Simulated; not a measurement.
# C4H8S2 (1,3-dithiane): HF/6-31G(d) (spherical functions)

Aim: the vertical ionisation energy of C4H8S2 (1,3-dithiane) at HF/6-31G* (spherical functions), from 2 runs. 

The calculation is run with an electronic-structure code.

32 further runs of the same task are left out: 32 set aside as unsound or not needed. Runs told in other sessions of the task aren't counted.

**1. The system as given**

C4H8S2 has 14 atoms, charge 0, and is taken as a singlet. SMILES: `C1CSCSC1`. The shape is that of a PBE0-D4/def2-TZVP optimisation. The six-membered ring is boat-like, not the chair, which as a rule lies lower.

Bond lengths: C1–C2 1.526 Å, C2–S3 1.804 Å, S3–C4 1.813 Å, C4–S5 1.812 Å, C1–C6 1.526 Å, S5–C6 1.804 Å, C1–H7 1.095 Å, C1–H8 1.095 Å, C2–H9 1.091 Å, C2–H10 1.091 Å, C4–H11 1.091 Å, C4–H12 1.091 Å, C6–H13 1.091 Å, C6–H14 1.091 Å. Some angles: C1–C2–S3 112.3°, C2–C1–C6 113.1°, C2–S3–C4 99.3°, S3–C4–S5 115.0°, C4–S5–C6 99.3°, C1–C6–S5 112.3°, C1–C2–H9 111.3°, C1–C2–H10 111.2°, S3–C2–H9 106.0°, S3–C2–H10 108.3°.

**2. A single-point energy at HF/6-31G(d) (spherical functions)**

Input file molecule.yaml:

```yaml
crystal:
  periodic: [false, false, false]
  atoms:
    - symbol: C
      position_ang: [0.200700, 1.300440, 0.332340]
    - symbol: C
      position_ang: [-0.573850, 0.859700, -0.905910]
    - symbol: S
      position_ang: [0.162040, -0.585950, -1.695790]
    - symbol: C
      position_ang: [-0.284080, -1.847070, -0.472420]
    - symbol: S
      position_ang: [-0.446170, -1.239960, 1.227590]
    - symbol: C
      position_ang: [0.725270, 0.130620, 1.159440]
    - symbol: H
      position_ang: [-0.457220, 1.922660, 0.947630]
    - symbol: H
      position_ang: [1.051620, 1.921570, 0.034450]
    - symbol: H
      position_ang: [-0.586050, 1.643760, -1.664650]
    - symbol: H
      position_ang: [-1.610780, 0.626060, -0.660090]
    - symbol: H
      position_ang: [0.491120, -2.613000, -0.533970]
    - symbol: H
      position_ang: [-1.244620, -2.301280, -0.722250]
    - symbol: H
      position_ang: [0.903460, 0.426390, 2.194490]
    - symbol: H
      position_ang: [1.668560, -0.243920, 0.759150]
basis:
  gaussian: {orbitals: 6-31G_st_-spherical.json}
hamiltonian: {xc: hf}
accuracy: high
output: {orbitals: {seedname: orbitals}}
```

The basis set 6-31G* is read from a file made from the Basis Set Exchange's data (not shown).

Started as:

```console
dft run molecule.yaml --threads 1 --pin off --max-ram 3480MiB --events-out events.jsonl --progress --plain --runs-dir runs
```

Output:

```text
Warning: RAYON_NUM_THREADS=1 ignored (pool sized by the plan → 1); use --threads N
Functional definition: HF
  name "HF"
  exchange = exact_x
  correlation = 0
2730 factors; integrals over basis functions are off by at most 4.1e-9 eV
mean field evaluation 1: about -25879.6167 eV, gradient 2.4e1 eV
mean field evaluation 2: about -25879.6211 eV, gradient 2.4e1 eV
mean field evaluation 4: about -25881.7628 eV, gradient 3.2e0 eV
mean field evaluation 8: about -25881.7942 eV, gradient 1.1e-4 eV
mean field -25881.79417526 eV, -951.1383926305 hartree, gradient 2.4e-8 eV, S^2 0.000000; 0 other end points of the search recorded, 0 dependent functions left out
reference -25881.79417526 eV, -951.1383926305 hartree; 32, 32 occupied and 76, 76 virtual orbitals, 2730 factors
Total energy: -25881.79417526 eV, -951.1383926305 hartree
```

Run time: 7.5 s. Hardware: 1 thread of Arm Neoverse V1, shared host; peak memory 0.43 GiB.

**3. The doublet cation at the same level**

Input file job.yaml:

```yaml
crystal:
  periodic: [false, false, false]
  atoms:
    - symbol: C
      position_ang: [0.200700, 1.300440, 0.332340]
    - symbol: C
      position_ang: [-0.573850, 0.859700, -0.905910]
    - symbol: S
      position_ang: [0.162040, -0.585950, -1.695790]
    - symbol: C
      position_ang: [-0.284080, -1.847070, -0.472420]
    - symbol: S
      position_ang: [-0.446170, -1.239960, 1.227590]
    - symbol: C
      position_ang: [0.725270, 0.130620, 1.159440]
    - symbol: H
      position_ang: [-0.457220, 1.922660, 0.947630]
    - symbol: H
      position_ang: [1.051620, 1.921570, 0.034450]
    - symbol: H
      position_ang: [-0.586050, 1.643760, -1.664650]
    - symbol: H
      position_ang: [-1.610780, 0.626060, -0.660090]
    - symbol: H
      position_ang: [0.491120, -2.613000, -0.533970]
    - symbol: H
      position_ang: [-1.244620, -2.301280, -0.722250]
    - symbol: H
      position_ang: [0.903460, 0.426390, 2.194490]
    - symbol: H
      position_ang: [1.668560, -0.243920, 0.759150]
basis:
  gaussian:
    orbitals: 6-31G_st_-spherical.json
total_charge: 1
magnetization:
  spin_polarized: true
  initial_magnetization: 1
hamiltonian:
  xc: hf
accuracy: high
output:
  orbitals: {seedname: orbitals}
```

The basis set 6-31G* is read from a file made from the Basis Set Exchange's data (not shown).

Started as:

```console
dft run job.yaml --threads 1 --pin off --max-ram 3480MiB --events-out events.jsonl --progress --plain --runs-dir runs
```

Output:

```text
Warning: RAYON_NUM_THREADS=1 ignored (pool sized by the plan → 1); use --threads N
[... 4 set-up lines as earlier in the session ...]
2727 factors; integrals over basis functions are off by at most 4.1e-9 eV
mean field evaluation 1: about -25870.4321 eV, gradient 2.2e1 eV
mean field evaluation 2: about -25870.4369 eV, gradient 2.2e1 eV
mean field evaluation 4: about -25873.5645 eV, gradient 3.1e0 eV
mean field evaluation 8: about -25873.6710 eV, gradient 2.7e-1 eV
mean field evaluation 16: about -25873.6773 eV, gradient 1.0e-2 eV
mean field evaluation 32: about -25874.0883 eV, gradient 8.2e-1 eV
mean field -25874.11283949 eV, -950.8561087477 hartree, gradient 2.3e-8 eV, S^2 0.763988; 1 other end points of the search recorded, 0 dependent functions left out
reference -25874.11283949 eV, -950.8561087477 hartree; 32, 31 occupied and 76, 77 virtual orbitals, 2727 factors
Total energy: -25874.11283949 eV, -950.8561087477 hartree
```

It took 21 s on 1 thread of Arm Neoverse V1, shared host; peak memory 0.56 GiB.

**4. Outcome**

At HF/6-31G* (spherical functions):

| quantity | value |
| --- | --- |
| singlet C4H8S2: total energy | -951.13839 Eh |
| singlet C4H8S2: HOMO energy | -8.97 eV |
| singlet C4H8S2: LUMO energy | 4.35 eV |
| singlet C4H8S2: HOMO–LUMO gap | 13.32 eV |
| doublet cation: total energy | -950.85611 Eh |
| doublet cation: HOMO energy (highest over α and β) | -14.13 eV |
| doublet cation: LUMO energy (lowest over α and β) | -6.19 eV |
| doublet cation: ⟨S²⟩ | 0.764 |
| vertical ionisation energy (to the doublet cation) | 7.681 eV |

**Reading.** The vertical ionisation energy comes to 7.68 eV (741 kJ/mol). The negative HOMO energy of the first species, 8.97 eV, lies 1.29 eV above that difference.
